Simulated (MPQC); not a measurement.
# HF/3-21G run of C2H2Cl2F2 (1,1-dichloro-2,2-difluoroethane)

What is the energy change on altering one bond length of C2H2Cl2F2 (1,1-dichloro-2,2-difluoroethane) at HF/3-21G? 

The calculation is run with MPQC 2.3.1.

6 further runs of the same task are left out: 4 that didn't finish, 2 set aside as unsound or not needed. Runs told in other sessions of the task aren't counted.

### Step 1. The molecule

The species is C2H2Cl2F2 (8 atoms), meant as a singlet with charge 0. As SMILES, `FC(F)C(Cl)Cl`. The coordinates come from a PBE0-D4/def2-TZVP relaxation. This is one conformer, not always the lowest.

Bond lengths: F1–C2 1.348 Å, C2–F3 1.348 Å, C2–C4 1.524 Å, C4–Cl5 1.761 Å, C4–Cl6 1.761 Å, C2–H7 1.094 Å, C4–H8 1.089 Å. Some angles: F1–C2–F3 107.5°, F1–C2–C4 109.1°, F3–C2–C4 109.1°, C2–C4–Cl5 109.4°, C2–C4–Cl6 109.4°, Cl5–C4–Cl6 111.6°, F1–C2–H7 109.5°, F3–C2–H7 109.5°, C4–C2–H7 112.2°, C2–C4–H8 109.8°.

### Step 2. The energy at HF/3-21G

Input file mol.in:

```
% emacs should use -*- KeyVal -*- mode
molecule<Molecule>: (
    symmetry = c1
    unit = bohr
    { atoms geometry } = {
        F  [ 0.77170746  -2.14922332   2.48459301 ]
        C  [ 1.27154002  -0.58857410   0.53345079 ]
        F  [ 2.43128384  -1.96578760  -1.26946132 ]
        C  [ -1.20880111   0.43578974  -0.51313623 ]
        Cl [ -0.58502141   2.35917189  -3.15559696 ]
        Cl [ -2.80994716   2.11163666   1.87394691 ]
        H  [ 2.53393376   0.92129818   1.16531851 ]
        H  [ -2.40471429  -1.12431146  -1.11911471 ]
    }
)
basis<GaussianBasisSet>: (
    name = "3-21G"
    molecule = $:molecule
    basisdir = "."
    puream = yes
)
mpqc: (
    checkpoint = no
    savestate = no
    restart = no
    do_energy = yes
    do_gradient = no
    optimize = no
    mole<CLHF>: (
        molecule = $:molecule
        basis = $:basis
        total_charge = 0
        memory = 1000000000
        print_evals = yes
        print_npa = yes
        maxiter = 120
        value_accuracy = 1e-08
        guess_wavefunction<CLHF>: (
            molecule = $:molecule
            total_charge = 0
            memory = 1000000000
            value_accuracy = 1e-3
            basis<GaussianBasisSet>: (
                name = "MINI (Huzinaga)"
                molecule = $:molecule
            )
        )
    )
)
```

The basis set 3-21G is read from a file made from the Basis Set Exchange's data (not shown).

Started as:

```console
mpqc mol.in > mol.out
```

Output:

```text
MPQC: Massively Parallel Quantum Chemistry
[...]
      CLSCF::init: total charge = 0
[...]
      nbasis = 40
[...]
      iter     1 energy = -1187.4209590867 delta = 3.93900e-01
[...]
  LUMO is    34   A =   0.143614
  total scf energy = -1188.8450511008
Value of the MolecularEnergy: -1188.8450511008
[...]
      symmetry = c1
[...]
```

Wall time 11 s (1 thread of Arm Neoverse N1, shared host); peak memory 0.5 GiB.

### Step 3. The distorted shape at the same level

Input file mol.in:

```
molecule<Molecule>: (
   symmetry = c1
   unit = bohr
   { atoms geometry } = {
      F  [ 0.02318505  -4.45723843   5.65548731 ]
      C  [ 0.52301761  -2.89658921   3.70434508 ]
      F  [ 1.68276143  -4.27380271   1.90143298 ]
      C  [ -1.95732352  -1.87222537   2.65775806 ]
      Cl [ -0.58502141   2.35917189  -3.15559696 ]
      Cl [ -3.55846957  -0.19637845   5.04484121 ]
      H  [ 1.78541135  -1.38671694   4.33621281 ]
      H  [ -3.15323670  -3.43232657   2.05177959 ]
   }
)
basis<GaussianBasisSet>: (
   name = "3-21G"
   molecule = $:molecule
   basisdir = "."
   puream = yes
)
mpqc: (
   checkpoint = no
   savestate = no
   restart = no
   do_energy = yes
   do_gradient = no
   optimize = no
   mole<CLHF>: (
      molecule = $:molecule
      basis = $:basis
      total_charge = 0
      memory = 1000000000
      print_evals = yes
      print_npa = yes
      maxiter = 120
      value_accuracy = 1e-08
      guess_wavefunction<CLHF>: (
         molecule = $:molecule
         total_charge = 0
         memory = 1000000000
         value_accuracy = 1e-3
         basis<GaussianBasisSet>: (
            name = "STO-3G"
            molecule = $:molecule
         )
      )
   )
)
```

The basis set 3-21G is read from a file made from the Basis Set Exchange's data (not shown).

Started as:

```console
mpqc mol.in > mol.out
```

Output:

```text
MPQC: Massively Parallel Quantum Chemistry
[...]
      CLSCF::init: total charge = 0
[...]
      nbasis = 40
[...]
      iter     1 energy = -1177.6933900175 delta = 3.93119e-01
[...]
  LUMO is    34   A =  -0.153919
  total scf energy = -1188.6363949382
Value of the MolecularEnergy: -1188.6363949382
[...]
      symmetry = c1
[...]
```

Run time: 24 s. Hardware: 1 thread of Arm Neoverse N1, shared host; peak memory 0.52 GiB.

### Step 4. Results

At HF/3-21G:

```
                                                          quantity           value
                                         first shape: total energy  -1188.84505 Eh
                                          first shape: HOMO energy       -12.70 eV
                                          first shape: LUMO energy         3.91 eV
                                        first shape: HOMO–LUMO gap        16.61 eV
                                     distorted shape: total energy  -1188.63639 Eh
                                      distorted shape: HOMO energy        -8.95 eV
                                      distorted shape: LUMO energy        -4.19 eV
                                    distorted shape: HOMO–LUMO gap         4.77 eV
energy change with the C4–Cl5 bond stretched from 1.761 to 3.874 Å        5.678 eV
```

**Reading.** One bond (distorted shape) is far stretched, which a spin-restricted single reference describes badly; a broken-symmetry solution may lie lower. With the C4–Cl5 bond stretched from 1.761 to 3.874 Å the energy rises by 5.68 eV (131 kcal/mol). The first shape isn't relaxed at this level, so the change isn't measured from a minimum. A restricted reference can't describe the breaking bond well at this length.
